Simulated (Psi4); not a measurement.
**H2O3 (trioxidane): CCSD(T)/cc-pVTZ**

Aim: the energy change on altering one bond length of H2O3 (trioxidane) at CCSD(T)/cc-pVTZ, from 2 runs. 

Program for the calculation: Psi4 1.11.

**1. Starting point**

H2O3: 5 atoms, total charge 0, spin state singlet. SMILES: `OOO`. The shape is that of a PBE0-D4/def2-TZVP optimisation. This is a higher conformer, about 11 kJ/mol above the lowest found by a separate search.

Bond lengths: O1–O2 1.403 Å, O2–O3 1.403 Å, O1–H4 0.968 Å, O3–H5 0.968 Å. Angles: O1–O2–O3 108.0°, O2–O1–H4 102.8°, O2–O3–H5 102.8°.

**2. The energy at CCSD(T)/cc-pVTZ**

Input file h2o3.py:

```python
import psi4

psi4.set_memory('1600 MB')
psi4.set_num_threads(1)
psi4.set_output_file('h2o3.out', False)

mol = psi4.geometry("""
0 1
O
O 1 1.402589
O 2 1.402624 1 108.02795
H 1 0.968423 2 102.82674 3 -94.3796
H 3 0.968428 2 102.82404 1 94.40545
units angstrom
symmetry c1
""")

options = {'basis': 'cc-pVTZ', 'reference': 'rhf', 'puream': True, 'e_convergence': 1e-09, 'd_convergence': 1e-08, 'scf_type': 'pk', 'num_frozen_docc': 3}
psi4.set_options(options)

result = psi4.energy("ccsd(t)")
print('E =', round(result, 9))
```

Command:

```bash
$ python h2o3.py
```

h2o3.out, cut to the lines that bear on the results:

```text
[...]
  Running in c1 symmetry.
[...]
  Nuclear repulsion =   79.855186188475159
[...]
  Multiplicity = 1
[...]
  Nalpha       = 13
  Nbeta        = 13
[...]
    Number of basis functions: 118
[...]
   @RHF iter   1:  -225.54791907417754   -9.16474e-01   3.84547e-03 ADIIS/DIIS
[...]
   @RHF iter  12:  -225.63091478514599   -1.46088e-11   8.79254e-09 DIIS
[...]
    Orbital Energies [Eh]
    ---------------------
    Doubly Occupied:
       1A    -20.697472     2A    -20.641494     3A    -20.641470
       4A     -1.563650     5A     -1.374553     6A     -1.137481
       7A     -0.764662     8A     -0.739590     9A     -0.683609
      10A     -0.632282    11A     -0.518233    12A     -0.514769
      13A     -0.493759
[...]
  @RHF Final Energy:  -225.63091478514599
   => Energetics <=
    Nuclear Repulsion Energy =             79.8551861884751588
    One-Electron Energy =                -470.1661513395462180
    Two-Electron Energy =                 164.6800503659250694
    Total Energy =                       -225.6309147851459898
[...]
 Multipole Moments:
 ------------------------------------------------------------------------------------
     Multipole            Electronic (a.u.)      Nuclear  (a.u.)        Total (a.u.)
 ------------------------------------------------------------------------------------
 L = 1.  Multiply by 2.5417464519 to convert [e a0] to [Debye]
 Dipole X            :         -0.3687378            1.6935291            1.3247914
 Dipole Y            :          0.3361384           -0.4986471           -0.1625087
 Dipole Z            :          0.2440058           -0.3618529           -0.1178471
 Magnitude           :                                                    1.3399139
[...]
      * MP2 total energy                      = -226.363970316749402
[...]
      * CCSD total energy                     = -226.371620983542670
[...]
      * CCSD(T) total energy                  = -226.401343720103995
```

The script printed:

```text
E = -226.40134372
```

Run time: 2.3 min. Hardware: 1 thread of AMD EPYC 7R43 (Zen 3), shared host; peak memory 1.5 GiB.

**3. The distorted shape, same level**

Input file run.py:

```python
import numpy as np
from ase.calculators.psi4 import Psi4
from ase import Atoms

mol = Atoms(['O', 'O', 'O', 'H', 'H'], positions=[
    [-1.021274, -1.379236, 0.222740],
    [-0.186604, -0.722846, 1.139110],
    [1.120136, -0.746116, 0.629950],
    [-1.363364, -0.651066, -0.316320],
    [1.239280, 0.782200, -0.199990],
])
calc = Psi4(atoms=mol, method='ccsd(t)', basis='cc-pVTZ', memory='1600MB', num_threads=1, charge=0, multiplicity=1, label='calc')
calc.psi4.set_options({'puream': True, 'e_convergence': 1e-09, 'd_convergence': 1e-08, 'scf_type': 'pk', 'num_frozen_docc': 3})
mol.calc = calc

print(f'energy: {mol.get_potential_energy():.6f} eV')
```

Command:

```bash
$ python run.py
```

calc.dat, cut to the lines that bear on the results:

```text
[...]
  Running in c1 symmetry.
[...]
  Nuclear repulsion =   77.099090689303893
[...]
  Multiplicity = 1
[...]
  Nalpha       = 13
  Nbeta        = 13
[...]
    Number of basis functions: 118
[...]
   @RHF iter   1:  -225.33325285354553   -1.08377e+00   4.00279e-03 ADIIS/DIIS
[...]
   @RHF iter  16:  -225.46015674006389   -3.32534e-12   4.32395e-09 DIIS
[...]
    Orbital Energies [Eh]
    ---------------------
    Doubly Occupied:
       1A    -20.705327     2A    -20.686947     3A    -20.642972
       4A     -1.555657     5A     -1.344266     6A     -1.102855
       7A     -0.754721     8A     -0.684832     9A     -0.681497
      10A     -0.581294    11A     -0.518010    12A     -0.510516
      13A     -0.430940
[...]
  @RHF Final Energy:  -225.46015674006389
   => Energetics <=
    Nuclear Repulsion Energy =             77.0990906893038925
    One-Electron Energy =                -464.7188266809021684
    Two-Electron Energy =                 162.1595792515344101
    Total Energy =                       -225.4601567400638942
[...]
 Multipole Moments:
 ------------------------------------------------------------------------------------
     Multipole            Electronic (a.u.)      Nuclear  (a.u.)        Total (a.u.)
 ------------------------------------------------------------------------------------
 L = 1.  Multiply by 2.5417464519 to convert [e a0] to [Debye]
 Dipole X            :         -0.1771050           -0.0589902           -0.2360952
 Dipole Y            :         -0.7129527            1.8256951            1.1127424
 Dipole Z            :          0.8610562           -1.6586285           -0.7975723
 Magnitude           :                                                    1.3892653
[...]
      * MP2 total energy                      = -226.237290644034346
[...]
      * CCSD total energy                     = -226.246030718602611
[...]
      * CCSD(T) total energy                  = -226.286444785834533
```

The script printed:

```text
energy: -6157.567801 eV
```

It took 2.8 min on 1 thread of AMD EPYC 7R43 (Zen 3), shared host; peak memory 1.5 GiB.

**4. Outcome**

At CCSD(T)/cc-pVTZ, 3 core orbitals frozen:

```
                                                         quantity          value
                                        first shape: total energy  -226.40134 Eh
                 first shape: HOMO energy (Hartree–Fock orbitals)      -13.44 eV
                 first shape: LUMO energy (Hartree–Fock orbitals)        3.43 eV
               first shape: HOMO–LUMO gap (Hartree–Fock orbitals)       16.87 eV
         first shape: correlation energy (3 core orbitals frozen)     -770.4 mEh
                                      first shape: (T) correction     -29.72 mEh
                                       first shape: T1 diagnostic          0.015
                                    distorted shape: total energy  -226.28644 Eh
             distorted shape: HOMO energy (Hartree–Fock orbitals)      -11.73 eV
             distorted shape: LUMO energy (Hartree–Fock orbitals)       -0.35 eV
           distorted shape: HOMO–LUMO gap (Hartree–Fock orbitals)       11.38 eV
     distorted shape: correlation energy (3 core orbitals frozen)     -826.3 mEh
                                  distorted shape: (T) correction     -40.41 mEh
                                   distorted shape: T1 diagnostic          0.024
energy change with the O3–H5 bond stretched from 0.968 to 1.743 Å       3.127 eV
```

What this shows: With the O3–H5 bond stretched from 0.968 to 1.743 Å the energy rises by 3.13 eV (72 kcal/mol). The first shape isn't relaxed at this level, so the change isn't measured from a minimum. A restricted reference can't describe the breaking bond well at this length. The triples (first shape) make up 3.9 % of the correlation energy. The T1 diagnostic (distorted shape) of 0.024 is above the customary mark for such species, so a single reference may not serve. The triples (distorted shape) make up 4.9 % of the correlation energy.
